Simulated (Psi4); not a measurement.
**triplet C2HF3: levels of theory compared**

We compute a comparison of 3 runs (U-r2SCAN/def2-SVPD, UB3LYP/def2-SVPD, UM06-L/def2-SVPD) of triplet C2HF3. 

Program for the calculation: Psi4 1.11.

1 further run of the same task is left out (set aside as unsound or not needed).

**1. The structure to begin with**

C2HF3 has 6 atoms, charge 0, and is taken as a triplet. SMILES of the parent species: `FC=C(F)F`. The coordinates come from a PBE0-D4/def2-TZVP relaxation. That shape belongs to the parent species and isn't relaxed for this state.

Bond lengths: F1–C2 1.332 Å, C2–C3 1.320 Å, C3–F4 1.308 Å, C3–F5 1.312 Å, C2–H6 1.080 Å. Angles: F1–C2–C3 120.8°, C2–C3–F4 125.2°, C2–C3–F5 122.9°, F4–C3–F5 111.9°, F1–C2–H6 116.4°, C3–C2–H6 122.8°.

**2. Energy and gradient at U-r2SCAN/def2-SVPD (run 1)**

File job.dat:

```
memory 1600 MB

molecule mol {
  0 3
  F
  C 1 1.332299
  C 2 1.320226 1 120.77303
  F 3 1.307647 2 125.15623 1 -0.00329
  F 3 1.312476 4 111.93406 2 179.99605
  H 2 1.079582 3 122.82721 4 -179.99264
  symmetry c1
}

set basis def2-SVPD
set reference uks
set puream true
set e_convergence 1e-09
set d_convergence 1e-08
set scf_type pk
set dft_radial_points 99
set dft_spherical_points 590
set maxiter 200

result, w = gradient("r2scan", return_wfn=True)
```

On the command line:

```
$ psi4 -n 1 job.dat job.out
```

job.out:

```text
[...]
  Running in c1 symmetry.
[...]
  Nuclear repulsion =  173.973909180387977
[...]
  Multiplicity = 3
[...]
  Nalpha       = 21
  Nbeta        = 19
[...]
    Number of basis functions: 117
[...]
   @UKS iter   1:  -375.58536916215598    1.31995e-01   3.87393e-03 ADIIS/DIIS
[...]
   @UKS iter  13:  -375.69025629720619   -1.16529e-11   9.15064e-09 DIIS
[...]
   @S^2 Observed:                2.009998388E+00
[...]
  @UKS Final Energy:  -375.69025629720619
   => Energetics <=
    Nuclear Repulsion Energy =            173.9739091803879774
    One-Electron Energy =                -865.0112958515494483
    Two-Electron Energy =                 357.7644739453736520
    DFT Exchange-Correlation Energy =     -42.4173435714183711
    Empirical Dispersion Energy =           0.0000000000000000
    VV10 Nonlocal Energy =                  0.0000000000000000
    Total Energy =                       -375.6902562972061901
[...]
 Multipole Moments:
 ------------------------------------------------------------------------------------
     Multipole            Electronic (a.u.)      Nuclear  (a.u.)        Total (a.u.)
 ------------------------------------------------------------------------------------
 L = 1.  Multiply by 2.5417464519 to convert [e a0] to [Debye]
 Dipole X            :         -0.0001352            0.0002034            0.0000682
 Dipole Y            :         -1.9669863            2.3877713            0.4207850
 Dipole Z            :         -0.0881309            0.2459146            0.1577838
 Magnitude           :                                                    0.4493949
[...]
  -Total Gradient:
     Atom            X                  Y                   Z
    ------   -----------------  -----------------  -----------------
       1       -0.000002119241     0.009228690659     0.000690977248
       2        0.000019426375    -0.194653108161     0.096111232118
       3       -0.000023360303     0.184965451993    -0.096816303517
       4        0.000005522900     0.018112492557     0.017520662928
       5        0.000007463470    -0.011793980605    -0.017214196825
       6       -0.000006962441    -0.005769095713    -0.000330994453
[...]
```

Run time: 73 s. Hardware: 1 thread of Intel Xeon Platinum 8488C (Sapphire Rapids), shared host; peak memory 0.69 GiB.

**3. Energy and gradient at UB3LYP/def2-SVPD (run 2)**

File job.inp:

```
memory 1600 mb

molecule {
  0 3
  F     -0.886000    -0.775600     1.311900
  C     -0.353300     0.181600     0.553600
  C      0.342700    -0.121300    -0.526600
  F      0.577800    -1.334100    -0.955300
  F      0.885500     0.787000    -1.303100
  H     -0.524600     1.198400     0.873400
  symmetry c1
}

set globals {
  reference uks
  puream true
  e_convergence 1e-09
  d_convergence 1e-08
  scf_type pk
  dft_radial_points 99
  dft_spherical_points 590
  maxiter 200
}

E, wfn = gradient("b3lyp/def2-SVPD", return_wfn=True)
oeprop(wfn, "MAYER_INDICES", "LOWDIN_CHARGES", "WIBERG_LOWDIN_INDICES")
print_variables()
```

On the command line:

```
$ psi4 -i job.inp -o job.out -n 1
```

job.out:

```text
[...]
  Running in c1 symmetry.
[...]
  Nuclear repulsion =  173.973934715587177
[...]
  Multiplicity = 3
[...]
  Nalpha       = 21
  Nbeta        = 19
[...]
    Number of basis functions: 117
[...]
   @UKS iter   1:  -375.77405961153892    7.84156e-02   3.60835e-03 DIIS/ADIIS
[...]
   @UKS iter  13:  -375.85753060153723   -4.66116e-12   6.82002e-09 DIIS
[...]
   @S^2 Observed:                2.006115720E+00
[...]
  @UKS Final Energy:  -375.85753060153723
   => Energetics <=
    Nuclear Repulsion Energy =            173.9739347155871769
    One-Electron Energy =                -864.9492820483376363
    Two-Electron Energy =                 349.5287509463639708
    DFT Exchange-Correlation Energy =     -34.4109342151506823
    Empirical Dispersion Energy =           0.0000000000000000
    VV10 Nonlocal Energy =                  0.0000000000000000
    Total Energy =                       -375.8575306015372348
[...]
 Multipole Moments:
 ------------------------------------------------------------------------------------
     Multipole            Electronic (a.u.)      Nuclear  (a.u.)        Total (a.u.)
 ------------------------------------------------------------------------------------
 L = 1.  Multiply by 2.5417464519 to convert [e a0] to [Debye]
 Dipole X            :          0.7025605           -0.7984015           -0.0958410
 Dipole Y            :         -1.4210065            1.8358430            0.4148365
 Dipole Z            :         -1.1543472            1.3244476            0.1701004
 Magnitude           :                                                    0.4584855
[...]
  -Total Gradient:
     Atom            X                  Y                   Z
    ------   -----------------  -----------------  -----------------
       1       -0.003240001274     0.005540106208     0.005269787563
       2        0.112391548814    -0.065868329652    -0.175443846309
       3       -0.109042903376     0.059117015785     0.169949654978
       4        0.000054172884     0.024028706144     0.001290889066
       5       -0.002142029800    -0.019667267092     0.002124648066
       6        0.001975248036    -0.003152135445    -0.003185202447
[...]
```

It took 39 s on 1 thread of Intel Xeon Platinum 8488C (Sapphire Rapids), shared host; peak memory 0.69 GiB.

**4. The energy at UM06-L/def2-SVPD (run 3)**

File c2hf3_ase.py:

```python
import numpy as np
from ase.calculators.psi4 import Psi4
from ase import Atoms

a = Atoms(['F', 'C', 'C', 'F', 'F', 'H'], positions=[
    [-0.886000, -0.775600, 1.311900],
    [-0.353300, 0.181600, 0.553600],
    [0.342700, -0.121300, -0.526600],
    [0.577800, -1.334100, -0.955300],
    [0.885500, 0.787000, -1.303100],
    [-0.524600, 1.198400, 0.873400],
])
calc = Psi4(atoms=a, method='m06-l', basis='def2-SVPD', memory='1600MB', num_threads=1, charge=0, multiplicity=3, label='calc', reference='uks')
calc.psi4.set_options({'puream': True, 'e_convergence': 1e-09, 'd_convergence': 1e-08, 'scf_type': 'pk', 'dft_radial_points': 99, 'dft_spherical_points': 590, 'maxiter': 200})
a.calc = calc

print(f'energy: {a.get_potential_energy():.6f} eV')
```

On the command line:

```
$ python c2hf3_ase.py
```

calc.dat:

```text
[...]
  Running in c1 symmetry.
[...]
  Nuclear repulsion =  173.973934715587177
[...]
  Multiplicity = 3
[...]
  Nalpha       = 21
  Nbeta        = 19
[...]
    Number of basis functions: 117
[...]
   @UKS iter   1:  -375.69342644887337    1.00393e-01   3.88500e-03 ADIIS/DIIS
[...]
   @UKS iter  14:  -375.79525154640436   -3.35376e-12   6.98389e-09 DIIS
[...]
   @S^2 Observed:                2.008655729E+00
[...]
    Orbital Energies [Eh]
    ---------------------
    Alpha Occupied:
       1A    -24.571095     2A    -24.568110     3A    -24.566669
       4A    -10.204667     5A    -10.164304     6A     -1.271517
       7A     -1.231655     8A     -1.213761     9A     -0.785466
      10A     -0.625400    11A     -0.571422    12A     -0.559223
      13A     -0.525627    14A     -0.502555    15A     -0.465199
      16A     -0.436862    17A     -0.431323    18A     -0.405155
      19A     -0.380825    20A     -0.283361    21A     -0.062196
    Alpha Virtual:
      22A      0.004800    23A      0.022767    24A      0.056215
      25A      0.086563    26A      0.106126    27A      0.107101
[...]
  @UKS Final Energy:  -375.79525154640436
   => Energetics <=
    Nuclear Repulsion Energy =            173.9739347155871769
    One-Electron Energy =                -865.0833870079607095
    Two-Electron Energy =                 357.8592630548821489
    DFT Exchange-Correlation Energy =     -42.5450623089129039
    Empirical Dispersion Energy =           0.0000000000000000
    VV10 Nonlocal Energy =                  0.0000000000000000
    Total Energy =                       -375.7952515464043586
[...]
 Multipole Moments:
 ------------------------------------------------------------------------------------
     Multipole            Electronic (a.u.)      Nuclear  (a.u.)        Total (a.u.)
 ------------------------------------------------------------------------------------
 L = 1.  Multiply by 2.5417464519 to convert [e a0] to [Debye]
 Dipole X            :          0.7045263           -0.7984015           -0.0938752
 Dipole Y            :         -1.4453044            1.8358430            0.3905387
 Dipole Z            :         -1.1587398            1.3244476            0.1657078
 Magnitude           :                                                    0.4345021
[...]
```

The script printed:

```text
energy: -10225.909656 eV
```

Wall time 61 s (1 thread of Intel Xeon Platinum 8488C (Sapphire Rapids), shared host); peak memory 0.71 GiB.

**5. The series**

```tsv
run	level	properties	task	energy (Eh)	dipole moment (D)	HOMO energy (eV)	⟨S²⟩	wall time
1	U-r2SCAN/def2-SVPD	–	gradient	-375.690256	1.14	-2.10	2.010	73 s
2	UB3LYP/def2-SVPD	(mayer, lowdin, wiberg)	gradient	-375.857531	1.17	-2.94	2.006	39 s
3	UM06-L/def2-SVPD	–	energy	-375.795252	1.10	-1.69	2.009	61 s
```

**6. What came out**

| quantity | value |
| --- | --- |
| run 3: total energy | -375.79525 Eh |
| run 3: dipole moment | 1.10 D |
| run 3: HOMO energy (highest over α and β) | -1.69 eV |
| run 3: ⟨S²⟩ | 2.009 |

In words: The dipole moment (its size) runs from 1.10 D (UM06-L/def2-SVPD) to 1.17 D (UB3LYP/def2-SVPD). Totals of different functionals can't be ranked against each other. All runs together took 2.9 min, the longest 73 s.
